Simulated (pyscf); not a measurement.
Elementary routes open to `[F][C]([F])([SiH3])[O][SiH3]` in the gas phase (singlet surface):
A. `[F][SiH3]` + `[F][C][O][SiH3]` [singlet] (C–Si, C–F broken; F–Si formed)
B. `[SiH3][SiH3]` + `[O]=[C]([F])[F]` (C–Si, O–Si broken; Si–Si formed)

Optimised with ωB97X-D3(BJ)/def2-SVP in PySCF.

Rank the routes by free-energy barrier at 298 K, lowest first, for ωB97M-D3(BJ)/def2-TZVP energies (ideal gas, 1 atm, RRHO with modes under 100 cm⁻¹ raised to 100, one conformer, R ln 2 for chiral ones without a mode under 150 cm⁻¹).

A (26.9 kcal/mol), B (73.5 kcal/mol)

Route A is the fastest of these, ahead of the next by 46.6 kcal/mol. The most stable products are those of A (ΔG = +1.5 kcal/mol), so kinetics and thermodynamics agree. At 1200 K A is still the fastest. Only these routes are compared; each barrier is that of the saddle found, and lower ones may exist.
